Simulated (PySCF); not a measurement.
Donors bound to B(CH3)3. All species are isolated molecules in the gas phase. One relaxed conformer stands for each flexible species; it need not be the lowest. Strings in code marks are SMILES.

Level of theory: PySCF 2.14.0 with PBE-D3(BJ)/def2-TZVP // B3LYP-D3(BJ)/def2-SVP. All candidates: neutral, multiplicity 1. Delta-SCF ions had no search for a lower state. Excitations are Tamm–Dancoff values on a coarser integration grid. The basis has no diffuse functions, so Rydberg states are missing or too high.

- T1 excitation (TDA): 4.64 eV
- HOMO–LUMO gap: 4.98 eV
- vertical ionisation energy (Delta-SCF): 8.50 eV

Q: Name which member has these values.
A) `CO`
B) [B(CH3)3(CH3OH)]
C) [B(CH3)3(H2S)]
D) `CSC`

A: D, `CSC`. The others give [B(CH3)3(CH3OH)]: 5.67 eV, 5.71 eV, 9.22 eV; [B(CH3)3(H2S)]: 5.09 eV, 5.18 eV, 9.29 eV; `CO`: 6.15 eV, 6.37 eV, 10.63 eV
